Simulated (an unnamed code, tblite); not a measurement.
Elastic constant C44 (GPa) of solids drawn from the class of tetrahedrally bonded semiconductors and semimetals, at two levels: GFN2-xTB tight binding with its D4 term, in tblite, supercell at the zone centre, Fermi filling at 1000 K (free energies), no spin polarisation (tblite), and r²SCAN in the unnamed code (PAW).

```
solid                              GFN2-xTB  r²SCAN  shift (%)
---------------------------------  --------  ------  ---------
zinc-blende BAs                         105     157        +50
cubic BN                                410     468      +14.1
2H-SiC                                  114     165        +45
zinc-blende CdTe                       13.2    19.9        +51
zinc-blende BP                          153     197        +29
zinc-blende GaAs                       19.6    60.4       +208
zinc-blende CuI                        17.8    22.8        +28
wurtzite BN (high-pressure phase)       293     350      +19.5
zinc-blende ZnSe                       22.5    41.5        +84
zinc-blende CdSe                       11.7    22.5        +92
```

The shifts run from +14.1 % to +208 %, with a median of +47 %.

Over all 10 rows r²SCAN is the larger in 10.

The unnamed code's runs of these crystals have no spin polarisation.

Spin–orbit coupling is left out, also for the solids with elements from indium on (zinc-blende CdTe, zinc-blende CuI); its size isn't shown.

Each level is taken at its own relaxed cell, except GFN2-xTB for zinc-blende CuI, which is taken at the unrelaxed starting cell. The two levels' cells differ, so the shifts also hold the effect of the cell. Caveats: the method was fitted mainly to molecules (GFN2-xTB: zinc-blende BAs, cubic BN, 2H-SiC, zinc-blende CdTe, zinc-blende BP, zinc-blende GaAs and 4 more); the run uses a supercell at the zone centre in place of a k mesh (GFN2-xTB: zinc-blende BAs, cubic BN, 2H-SiC, zinc-blende CdTe, zinc-blende BP, zinc-blende GaAs and 4 more). The unnamed code's density-functional and Hartree–Fock values are scalar-relativistic unless marked +SOC, with PAW data made under PBE.

The unnamed code is a quantum-chemistry and plane-wave program.
